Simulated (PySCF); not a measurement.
**Broadened absorption spectrum of C3H6N2**

Species: C₃H₆N₂.
Geometry (GFN2-xTB, Å), atoms numbered from 1 in this order:
```
atom  x, y, z in Å
C1    -2.2904   -0.0943    0.8263
N2    -1.5950   -0.4256   -0.1625
C3    -0.3103   -0.0387   -0.4026
N4     0.6227   -0.2174    0.4280
C5     1.9747    0.0451    0.0532
H6    -1.9739    0.6245    1.5831
H7    -3.2753   -0.5288    0.9269
H8    -0.1618    0.3208   -1.4336
H9     2.5387   -0.8869    0.1150
H10    2.0779    0.4664   -0.9567
H11    2.3982    0.7375    0.7821
```

Level of theory: TDDFT CAM-B3LYP/def2-SVPD, vertical, gas phase, core orbitals frozen in the response (PySCF 2.14.0, density-fitted response routines).

Each state is given a Gaussian of 0.5 eV full width at half maximum, with ε(max) = 2.175×10⁸ f / Δν̃ (Δν̃ the width in cm⁻¹). The cross-section is σ = 3.8235×10⁻²¹ ε cm², given in Mb (10⁻¹⁸ cm²). The width is an assumption, not a result. The curve ends short of the highest state used, and states not computed would add to its high-energy end.

(λ (nm), σ (Mb)): (170.9, 15.75), (176.4, 52.25), (182.0, 71.55), (187.5, 42.41), (193.0, 13.75), (198.6, 2.81), (204.1, 0.41), (209.6, 0.04), (215.2, 0.00), (220.7, 0.01), (226.2, 0.04), (231.8, 0.15), (237.3, 0.36), (242.8, 0.69), (248.4, 1.17), (253.9, 2.00), (259.4, 3.42), (265.0, 5.30), (270.5, 6.88), (276.1, 7.47), (281.6, 6.82), (287.1, 5.33), (292.7, 3.60), (298.2, 2.16), (303.7, 1.16), (309.3, 0.56), (314.8, 0.25), (320.3, 0.10), (325.9, 0.04), (331.4, 0.01)

**Question.** Locate the maxima and give the states behind the curve.

**Answer.** 276 nm (4.50 eV), ε about 2000, made up of S1 (99%); 181 nm (6.85 eV), ε about 19000, made up of S5 (87%) (ε in L mol⁻¹ cm⁻¹; maxima over ε = 5, shares over 10%). The states used: S1 4.49 eV (f 0.036); S2 4.97 eV (f 0.0034); S3 6.58 eV (f 0.021); S4 6.71 eV (f 0.043); S5 6.87 eV (f 0.309); S6 7.51 eV (f 0.011); S7 7.59 eV (f 0.026); S8 7.86 eV (f 0.046).

**Question.** What would ε be at 6.85 eV, the highest of these maxima, with half the width (0.25 eV)?

**Answer.** About 34700 L mol⁻¹ cm⁻¹ against 19000, a factor of about 1.8; a lone state at its own centre would give exactly 2.

**Question.** Coming from long wavelengths, where does ε first pass 100 L mol⁻¹ cm⁻¹?

**Answer.** At about 312 nm (3.98 eV), 0.52 eV below S1.

**Question.** On this curve, what absorbance would a 10⁻⁴ mol/L sample give at 193 nm over a 1 cm path?

**Answer.** 193 nm is 6.424 eV, where ε is about 3600 L mol⁻¹ cm⁻¹, so A = ε c l ≈ 0.36 (Beer–Lambert, with the gas-phase spectrum and the assumed width).

One conformer stands for the species.

Time and hardware: the TDDFT CAM-B3LYP/def2-SVPD run behind this (11 atoms in its input) took 12 s on one thread of Intel Xeon Platinum 8488C, with a peak memory of 0.62 GiB. The host was shared, so the time is rough.
